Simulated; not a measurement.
LuBrO:
```yaml
crystal:
  lattice:
    - [3.74817, 0.00000, 0.00000]
    - [0.00000, 3.74817, 0.00000]
    - [0.00000, 0.00000, 8.43610]
  atoms:
    - { symbol: Lu, position: [0.00000, 0.50000, 0.36891] }
    - { symbol: Lu, position: [0.50000, 0.00000, 0.63109] }
    - { symbol: Br, position: [0.50000, 0.00000, 0.17430] }
    - { symbol: Br, position: [0.00000, 0.50000, 0.82570] }
    - { symbol: O, position: [0.00000, 0.00000, 0.50000] }
    - { symbol: O, position: [0.50000, 0.50000, 0.50000] }
```

Relaxed with r²SCAN+D4. Special points in fractions of this cell's reciprocal vectors: Γ (0.000, 0.000, 0.000); X (0.000, 0.500, 0.000); M (0.500, 0.500, 0.000); Z (0.000, 0.000, 0.500); R (0.000, 0.500, 0.500); A (0.500, 0.500, 0.500).

Q: List the band energies nearest the valence-band maximum at these points for r²SCAN+D4 (plane waves, PAW).

A: In eV from the valence-band maximum; about four levels below and three above (degenerate sets whole), none deeper than 8.9 eV; points with the same levels are listed once.

| k | below | above |
|---|---|---|
| Γ | -0.81 -0.81 -0.08 -0.08 0.00 | 4.84 5.04 6.11 |
| X | -0.98 -0.98 -0.38 -0.38 | 6.29 6.29 6.52 6.52 |
| M | -0.83 -0.83 -0.58 -0.58 | 5.38 5.38 6.97 6.97 |
| Z | -0.53 -0.53 -0.22 -0.22 | 5.06 5.35 6.24 |
| R | -0.71 -0.71 -0.38 -0.38 | 6.21 6.21 6.74 6.74 |
| A | -0.78 -0.78 -0.58 -0.58 | 5.44 5.44 6.91 6.91 |

Space group P4/nmm. A phase with this formula and space group has been measured at room temperature (as given in COD 2214421: Acta Crystallographica Section E 63, i156 (2007)). The cell was relaxed with r²SCAN+D4 under the symmetry of its start; its stability against distortions is not shown here. Scalar-relativistic: spin–orbit coupling is off unless named, which matters more the heavier the elements.

Potentials: the later of the program's two PAW sets.
